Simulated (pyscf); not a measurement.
H₃C–NH₂ (SMILES CN) + H• (SMILES [H]) -> H₃C–NH• (SMILES C[NH]) + H₂ (SMILES [H][H]), a hydrogen abstraction (doublet surface; H–N broken, H–H formed). PySCF, gas phase, ωB97X-D3(BJ)/def2-SVP geometries. Energies in kcal/mol from the separated reactants.

Small-basis levels: PySCF, no dispersion term, spherical d functions. Open shells are spin-unrestricted. 

| level | barrier | reaction energy |
|---|---|---|
| HF/STO-3G | 10.4 | -24.6 |
| HF/3-21G | 19.8 | -4.1 |
| HF/6-31G* | 22.2 | -6.2 |
| MP2/6-31G* | 22.7 | +5.0 |
| SVWN5/6-31G* | -2.4 | +2.4 |
| BP86/6-31G* | -0.6 | -7.6 |
| B3LYP/STO-3G | -13.9 | -27.6 |
| ωB97M-D3(BJ)/def2-TZVP | 9.8 | -2.1 |

Against the last row the barrier runs from -23.7 (B3LYP/STO-3G) to +12.8 kcal/mol (MP2/6-31G*). At SVWN5/6-31G*, BP86/6-31G*, B3LYP/STO-3G this geometry lies under one side, so the entry may be no barrier of that level: it is a single point on another level's saddle. ωB97M-D3(BJ)/def2-TZVP has limits of its own. H₃C–NH• lies 7.3 kcal/mol over its isomer •H₂C–NH₂ (electronic energy, ωB97M-D3(BJ)/def2-TZVP). This is the saddle that the search found; another between the same sides may lie lower. The angle at the transferred H is 157°.
